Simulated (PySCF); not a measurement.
These are PBE-D3(BJ)/def2-TZVP // PBE0-D3(BJ)/def2-SVP run with PySCF values and carry that method's errors. Gas-phase values, no solvent. Excitations are Tamm–Dancoff values on a coarser integration grid. The basis has no diffuse functions, so Rydberg states are missing or too high.

Reference species (SMILES): `c1ccncc1` (neutral, multiplicity 1).

```yaml
HOMO: -5.83 eV
S1 oscillator strength: 0.004
dipole_moment: 2.15 D
S1 excitation (TDA): 4.37 eV
```

Changed species: `C#N` (free base NCH; the reference has free base pyridine).

**Question.** What does the change do to the HOMO, S1 oscillator strength, dipole moment and S1 excitation (TDA)?

**Answer.** the HOMO decreases by 3.16 eV, to -8.99 eV; the S1 oscillator strength is nearly the same; the dipole moment rises by 0.79 D, to 2.94 D; the S1 excitation (TDA) rises by 3.70 eV, to 8.07 eV.
